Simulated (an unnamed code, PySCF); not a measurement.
Wanted: the gas-phase enthalpy of formation of CC/C=C\CC at 298 K. Reaction (SMILES): CC/C=C\CC + 4 C (CH4) -> C=C (C2H4) [ethene] + 4 CC (C2H6); bond separation energy.

Geometries: B3LYP-D3(BJ)/def2-TZVP minima from the unnamed code, one conformer each, not searched for the lowest. Correlated levels leave the core frozen unless marked. Open shells are spin-unrestricted. Spin-orbit coupling is left out. No relativistic terms. CBS marks a two-point X^-3 extrapolation of the correlation energy; Hartree-Fock from the larger set. The bracket is a focal-point correction in the basis named. Thermal terms are rigid-rotor harmonic-oscillator values from B3LYP-D3(BJ) frequencies (unnamed code or PySCF) at 298.15 K and 1 atm. 1 Eh = 627.5095 kcal/mol. PBE is always shown; the other two functionals were drawn at random. The atomisation route leaves out scalar relativity and anharmonic zero-point terms, the atoms' spin-orbit terms, and in the frozen-core level the core correlation. Atomic data: G2/97 table in ASE.

Tabulated enthalpies of formation of the partners: C (CH4) -17.8 kcal/mol, ATcT 1.112; C=C (C2H4) 12.6 kcal/mol, ATcT 1.112; CC (C2H6) -20.0 kcal/mol, ATcT 1.112. G2/97 and CRC values are older and not checked against later work.

```json
[
 {"level": "PBE/def2-TZVPD (unnamed code)", "computed ΔH of the reaction (kcal/mol)": "12.5", "ΔHf by atomisation and measured atoms (kcal/mol)": "-33.1"},
 {"level": "B3LYP-D3(BJ)/def2-TZVPD (unnamed code + dftd3)", "computed ΔH of the reaction (kcal/mol)": "13.5", "ΔHf by atomisation and measured atoms (kcal/mol)": "-12.0"},
 {"level": "wB97M-V/def2-TZVPD (unnamed code)", "computed ΔH of the reaction (kcal/mol)": "13.3", "ΔHf by atomisation and measured atoms (kcal/mol)": "-10.1"},
 {"level": "RI-MP2/CBS(cc-pVTZ,cc-pVQZ)+[CCSD(T)-MP2]/cc-pVTZ (unnamed code)", "computed ΔH of the reaction (kcal/mol)": "13.8", "ΔHf by atomisation and measured atoms (kcal/mol)": "-8.5"}
]
```

Problem. Derive ΔHf from the reaction at each level, and compare how far the levels part by the two routes.

Solution. 
The partners sum to 3.8 kcal/mol (products minus other reactants), so ΔHf = (3.8 - ΔH):
- PBE/def2-TZVPD: -8.7; errors +2.7 by the reaction, -21.7 by atomisation
- B3LYP-D3(BJ)/def2-TZVPD: -9.7; errors +1.7 by the reaction, -0.6 by atomisation
- wB97M-V/def2-TZVPD: -9.5; errors +1.9 by the reaction, +1.3 by atomisation
- RI-MP2/CBS(cc-pVTZ,cc-pVQZ)+[CCSD(T)-MP2]/cc-pVTZ: -10.0; errors +1.4 by the reaction, +2.9 by atomisation
All levels span 1.3 kcal/mol by the reaction and 24.6 by atomisation; without PBE they span 0.5 and 3.5. The errors are against the measured -11.4 kcal/mol (CRC Handbook).
